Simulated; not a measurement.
Reaction: C2H4N (SMILES C1[CH]N1, doublet) → C2H4N (SMILES [CH]=NC, doublet)
Each species at its own B3LYP-D3(BJ)/def2-TZVP minimum.

Property: isomerisation energy (electronic), in kcal/mol. Open shells are spin-unrestricted; no spin-orbit coupling. CBS(X,Y): correlation extrapolated as X^-3, Hartree-Fock from the larger set. A bracket is a step between two methods taken in the basis named. The functionals are non-relativistic, so their misses hold any scalar relativity. Double hybrids freeze cores in their MP2 part. 'core' is core correlation in cc-pwCVTZ, 'X2C' scalar relativity in cc-pVTZ-DK, both at CCSD(T). The UHF reference of C2H4N ([CH]=NC, doublet) is spin-contaminated (<S^2> up to 0.07 over the pure value in the sets run).

CCSD(T)/CBS(cc-pVTZ,cc-pVQZ) + [CCSDT(Q) - CCSD(T)]/cc-pVDZ + core + X2C gives -18.9 kcal/mol.

What does PBE/def2-TZVPD give here, and how do the other levels compare?

PBE gives -16.6 kcal/mol, 2.3 kcal/mol above it. Differences of the others: r2SCAN/def2-TZVPD 3.0; PBE0/def2-TZVPD 4.4; wB97M-V/def2-TZVPD 1.5; B2PLYP/def2-TZVPD -1.8; CCSD(T)/CBS(cc-pVTZ,cc-pVQZ) + core + X2C 0.4 kcal/mol.
